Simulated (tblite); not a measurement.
Species: C5H6O.
Numbering: `[CH3:1][c:2]1[cH:3][cH:4][cH:5][o:6]1` (hydrogens: H7, H8, H9 on C1; H10 on C3; H11 on C4; H12 on C5)

Method: GFN2-xTB as coded in tblite; computed harmonic values from a numerical Hessian at the method's own geometry, unscaled. The method is semi-empirical: single wavenumbers can be off by several per cent or more.

Harmonic wavenumbers (cm⁻¹): 56.2, 245.2, 316.8, 587.3, 606.5, 659.8, 761.5, 821.2, 843.1, 860.5, 944.5, 990.2, 1037.3, 1047.1, 1116.8, 1133.7, 1208.1, 1255.6, 1373.7, 1398.6, 1462.8, 1470.9, 1502.7, 1605.0, 3003.3, 3017.4, 3063.4, 3168.8, 3177.9, 3188.4.

A = 8893, B = 3586, C = 2597 MHz; mass 82.042 u (most abundant isotopes); point group Cs, symmetry number 1.

Q: Zero-point energy?

A: ½Σν̃ = 20962 cm⁻¹ = 59.93 kcal/mol.

Q: Entropy at 500 K, 1 bar (ideal gas, RRHO, classical rotation)?

A: Translation 41.72, rotation 27.31, vibration 20.57: S = 89.6 cal/(mol K).

Q: And Cp and H(500 K) − H(0)?

A: Cp = 34.18 cal/(mol K), of which vibrations give 26.23 (their classical limit is 30 R = 59.6); H(500 K) − H(0) = 9.77 kcal/mol without the zero-point energy, 5.80 from vibrations.

Q: What must be added to the electronic energy to get the Gibbs energy at 500 K and 1 bar?

A: ZPE + [H(500 K) − H(0)] − T·S = 59.93 + 9.77 − 44.80 = 24.90 kcal/mol.

Q: Blend soft modes into free rotors: weight 1/[1 + (100 cm⁻¹/ν̃)⁴] for the oscillator and the rest for a rotor with moment μB/(μ + B), μ = h/(8π²ν), B = 10⁻⁴⁴ kg m². What vibrational entropy results?

A: 19.04 cal/(mol K) in place of 20.57, which changes −T·S at 500 K by +0.76 kcal/mol.

Q: How do the functions run with temperature in this model?

A: 
| T (K) | S (cal/(mol K)) | Cp (cal/(mol K)) | H − H(0) (kcal/mol) | G − H(0) (kcal/mol) | ln q(vib) |
| --- | --- | --- | --- | --- | --- |
| 100 | 59.1 | 11.1 | 0.96 | -4.95 | 0.63 |
| 200 | 68.0 | 15.4 | 2.26 | -11.34 | 1.45 |
| 300 | 75.4 | 21.8 | 4.11 | -18.51 | 2.35 |
| 800 | 108.4 | 45.8 | 21.94 | -64.81 | 8.15 |
| 1000 | 119.2 | 50.6 | 31.61 | -87.60 | 10.57 |

q(vib) and H(0) count from the zero-point level.

Hindered rotation and anharmonicity are outside this model.
